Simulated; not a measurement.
Results of PBEsol (PAW) for rock-salt TiC.

Run with plane-wave cutoff 520 eV, 26×26×26 k mesh, Fermi–Dirac smearing 0.056 eV (set by the program), no spin polarisation, scalar-relativistic PAW data made under PBE.

Computed at the level's own relaxed cell.

Hill averages of the elastic tensor: K = 267.6 GPa, G = 188.6 GPa. Volume 9.891 Å³/atom, mean atomic mass 29.939 u.

Problem. Work out the density, the sound velocities of a polycrystal and the elastic Debye temperature, and Pugh's ratio at this level.

Solution. ρ = 1.66054 × 29.939/9.891 = 5.026 g/cm³. v_l = √[(K + 4G/3)/ρ] = 10.162 km/s and v_t = √(G/ρ) = 6.126 km/s. The mean follows from 3/v_m³ = 1/v_l³ + 2/v_t³: v_m = 6.774 km/s. Θ_D = (ħ/k_B) v_m (6π²/V)^(1/3) = 76.38 K Å s/km × 6.774 × 1.8158 Å⁻¹ = 940 K, counting all atoms of the cell. K/G = 1.42, to be set beside Pugh's rough bound of 1.75 between brittle and ductile metals.
